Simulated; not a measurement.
Zinc-blende HgS (metastable phase), treated with r²SCAN+SOC (PAW).

Numerical settings: plane-wave cutoff 560 eV, 10×10×10 k mesh, Fermi–Dirac smearing 0.01 eV, PAW data made under PBE.

The cell has the measured lattice: a = 5.841 Å, b = 5.841 Å, c = 5.841 Å, α = 90.00°, β = 90.00°, γ = 90.00°.

Task: Estimate the band gap and smallest direct gap on the k points sampled that the calculation returns.

Result: 
* **band gap**: 0.04 eV (indirect)
* **smallest direct gap on the k points sampled**: 0.12 eV

Note: cell and atoms aren't relaxed at this level (pressure 2.2 GPa).

The computed numbers hold no vibrational or temperature effects.

Computing time: about 80 core-seconds (a rough figure).

The program is a first-principles code.
